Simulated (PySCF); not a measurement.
Molecule: `InChI=1S/C6H10/c1-5-3-6(2)4-5/h6H,1,3-4H2,2H3`.

Structure with atom numbers: `[CH2:1]=[C:2]1[CH2:3][CH:4]([CH3:5])[CH2:6]1`; H(Xn) means a hydrogen on atom n. Ha(C3), Ha(C6) are cis to C5 on the ring; Hb(C3), Hb(C6) are trans to C5 on the ring.

Geometry PBE0-D3(BJ)/def2-SVP throughout; GIAO in PySCF, gas phase, one conformer, non-relativistic; equivalent atoms averaged; functional PBE0.

For orientation, 6-31G gives these shifts δ (against TMS at the same level): C2 142.7, C1 106.0, C3/C6 40.0, C5 23.0, H(C1) 5.21, Hb(C3)/Hb(C6) 2.86, Ha(C3)/Ha(C6) 2.62, H(C4) 2.45, H(C5) 1.21 ppm.

A run gave: C2 149.2, C1 105.4, C3/C6 39.3, C5 22.5, H(C1) 5.08, Hb(C3)/Hb(C6) 2.84, Ha(C3)/Ha(C6) 2.37, H(C4) 2.36, H(C5) 1.15 ppm (shifts δ (against TMS at the same level)).

Q: Which basis set was used in that run?
A. pcSseg-0
B. def2-TZVP
C. pcSseg-1
D. aug-cc-pVDZ

A: D. C1 tells them apart best: aug-cc-pVDZ gives 105.4, pcSseg-0 gives 120.8, pcSseg-1 gives 113.2, def2-TZVP gives 111.0 ppm.

Wall-clock times with 16 atoms in the input: PBE0/pcSseg-0 NMR shielding, 5.3 s; PBE0/6-31G NMR shielding, 7 s; PBE0/pcSseg-1 NMR shielding, 20 s; PBE0/aug-cc-pVDZ NMR shielding, 26 s; PBE0/def2-TZVP NMR shielding, 37 s. They ran on one thread (processor not recorded). Each time covers all that its run computed.
